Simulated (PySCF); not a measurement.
# BNH3 (SMILES B[NH]): FCI/STO-6G

Aim: the energy change on altering one bond length of BNH3 at FCI/STO-6G, from 2 runs. The job is set up through a Python script.

Program for the calculation: PySCF 2.14.0.

9 further runs of the same task are left out: 9 set aside as unsound or not needed.

## 1. The structure to begin with

The species is BNH3 (5 atoms), meant as a doublet with charge 0. SMILES: `B[NH]`. The shape is that of a PBE0-D4/def2-TZVP optimisation.

Bond lengths: B1–N2 1.329 Å, B1–H3 1.210 Å, B1–H4 1.204 Å, N2–H5 0.999 Å. Angles: B1–N2–H5 163.9°, N2–B1–H3 118.8°, N2–B1–H4 121.2°, H3–B1–H4 119.9°.

## 2. A single-point energy at FCI/STO-6G

Contents of calc.py:

```python
from pyscf import gto, scf, mcscf

mol = gto.Mole()
mol.atom = '''
B   -0.310800  -0.370100  -0.091600
N    0.531200   0.655200  -0.019800
H   -0.414800  -1.107400   0.862500
H   -0.964100  -0.573100  -1.081900
H    1.208400   1.321700   0.289300
'''
mol.max_memory = 1860
mol.spin = 1
mol.basis = 'sto-6g'
mol.verbose = 3
mol.build()

mf = scf.ROHF(mol)
mf.conv_tol = 1e-10
mf.kernel()
if not mf.converged:
    mf = mf.newton().run(mf.mo_coeff, mf.mo_occ)

cas = mcscf.CASCI(mf, mf.mo_coeff.shape[-1] - 2, (mol.nelec[0] - 2, mol.nelec[1] - 2))  # full CI above the frozen core
cas.fix_spin_(ss=0.75)
cas.kernel()
energy = cas.e_tot
print('E = %.10f Eh' % energy)
```

Started as:

```console
$ OMP_NUM_THREADS=1 python calc.py
```

Standard output:

```text
converged SCF energy = -80.5938241035847
CASCI E = -80.7073039803400  E(CI) = -28.9840124829318  S^2 = 0.7500000
E = -80.7073039803 Eh
```

It took 1.9 s on 1 thread of AMD EPYC 9R14 (Zen 4), shared host; peak memory 0.16 GiB.

## 3. The distorted shape at the same level

Contents of mol.xyz:

```xyz
5

B     -0.258799    -0.001446    -0.568656
N      0.583201     1.023854    -0.496856
H     -0.414800    -1.107400     0.862500
H     -0.912099    -0.204446    -1.558956
H      1.260401     1.690354    -0.187756
```

Contents of job.py:

```python
from pyscf import gto, mcscf

system = gto.M(
    atom='mol.xyz',
    charge=0,
    max_memory=1860,
    spin=1,
    basis='sto-6g',
    verbose=3,
)

mf = system.ROHF()
mf.conv_tol = 1e-10
mf.kernel()
if not mf.converged:
    mf = mf.newton().run(mf.mo_coeff, mf.mo_occ)

cas = mcscf.CASCI(mf, mf.mo_coeff.shape[-1] - 2, (system.nelec[0] - 2, system.nelec[1] - 2))  # full CI above the frozen core
cas.fix_spin_(ss=0.75)
cas.kernel()
etot = cas.e_tot
print(f'total energy: {etot:.8f} hartree')
```

Started as:

```console
$ OMP_NUM_THREADS=1 python job.py
```

Standard output:

```text
converged SCF energy = -80.4679128590594
CASCI E = -80.6309020418522  E(CI) = -28.1580457386106  S^2 = 0.7500000
total energy: -80.63090204 hartree
```

Wall time 2.3 s (1 thread of AMD EPYC 9R14 (Zen 4), shared host); peak memory 0.16 GiB.

## 4. Outcome

At FCI/STO-6G, 2 core orbitals frozen:

```
                                                         quantity         value
                                        first shape: total energy  -80.70730 Eh
                first shape: dipole moment (Hartree–Fock density)        1.77 D
         first shape: correlation energy (2 core orbitals frozen)    -113.5 mEh
                                    distorted shape: total energy  -80.63090 Eh
            distorted shape: dipole moment (Hartree–Fock density)        1.97 D
     distorted shape: correlation energy (2 core orbitals frozen)    -163.0 mEh
energy change with the B1–H3 bond stretched from 1.210 to 1.815 Å      2.079 eV
```

With the B1–H3 bond stretched from 1.210 to 1.815 Å the energy rises by 2.08 eV (201 kJ/mol). The first shape isn't relaxed at this level, so the change isn't measured from a minimum. The minimal basis adds a large error of its own. Mulliken charges (distorted shape) of the mean-field density run from -0.36 on N2 to +0.31 on B1.
